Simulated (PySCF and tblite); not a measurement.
The numbers below are computed, except where a source is named.
System: C3H7N, numbered as in [CH3:1][C@@H:2]1[CH2:3][NH:4]1.

For the pyramidal inversion at N4: electronic barrier 16.22 kcal/mol, zero-point change -1.44 kcal/mol, thermal and entropy terms at 350 K a further 0.01 kcal/mol (symmetry numbers apart). The minimum is C1, the saddle C1. Geometries: PBE0-D3(BJ)/def2-SVP; energies: PBE0/pcSseg-2 + D3(BJ); zero-point and thermal terms from GFN2-xTB harmonic modes (soft modes blended into free rotors). Rate constants are transition-state-theory values, counting equivalent paths, without tunnelling. (PySCF 2.14 with density fitting, tblite 0.8.)

Task: How many equivalent paths lead out of the minimum?

Result: 1: the symmetry number of the minimum is 1, that of the saddle displaced along its mode 1.

Task: Work out the rate at 350 K.

Result: ΔG‡ = 14.79 kcal/mol; k_B T/h = 7.3×10¹² s⁻¹; exp(−ΔG‡/RT) = 5.8×10⁻¹⁰; times 1 gives k = 4220 s⁻¹.

Cost: the calculation behind this (11 atoms in its input) took 2.1 min (wall time) on one thread of Arm Neoverse V1, with a peak memory of 0.88 GiB. The host was shared with other jobs.
